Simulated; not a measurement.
Input file:

```yaml
crystal:
  periodic: [false, false, false]
  atoms:
    - {symbol: P, position_ang: [0.049962, -0.075974, 1.071033]}
    - {symbol: P, position_ang: [-0.114914, 0.079495, -1.071457]}
    - {symbol: H, position_ang: [0.956417, 0.904617, 1.273569]}
    - {symbol: H, position_ang: [1.039541, -1.012823, -1.260545]}
basis:
  gaussian: {orbitals: cc-pVDZ}
magnetization: {spin_polarized: false, initial_magnetization: 2}
correlation: {method: sc_nevpt2, electrons: valence, active_space: {window: {electrons: 2, orbitals: 3}, states: [{multiplicity: 3, weights: [0.5, 1, 0.5, 1]}], root: 0}}
scf: {lower_state_search: full}
```

```sh
$ dft run in.yaml --threads 1 --pin off --events-out ev --progress --plain --max-ram 2393MiB
```

Output:

```
881 factors; integrals over basis functions are off by at most 1.3e-7 eV
mean field evaluation 1: about -18572.9631 eV, gradient 8.9e0 eV
mean field evaluation 2: about -18572.9889 eV, gradient 8.9e0 eV
mean field evaluation 4: about -18573.9113 eV, gradient 1.1e0 eV
mean field evaluation 8: about -18573.9236 eV, gradient 8.6e-4 eV
mean field evaluation 16: about -18527.3513 eV, gradient 5.2e1 eV
mean field evaluation 32: about -18559.9973 eV, gradient 3.5e1 eV
mean field evaluation 64: about -18573.8687 eV, gradient 1.4e0 eV
mean field evaluation 96: about -18573.9236 eV, gradient 2.6e-3 eV
mean field -18573.92358925 eV, -682.5791020473 hartree, gradient 1.4e-6 eV, S^2 2.000000; 5 other end points of the search recorded, 0 dependent functions left out
reference -18573.92358925 eV, -682.5791020473 hartree; 17, 15 occupied and 29, 31 virtual orbitals, 881 factors
Error: 4 states are sought, and the space of determinants holds 3 states of this symmetry and spin
```

The run gave no result to rely on (stopped by an error).

Ran on 1 thread of Arm Neoverse V1, shared host: 1.3 s wall, 0.12 GiB peak host memory.
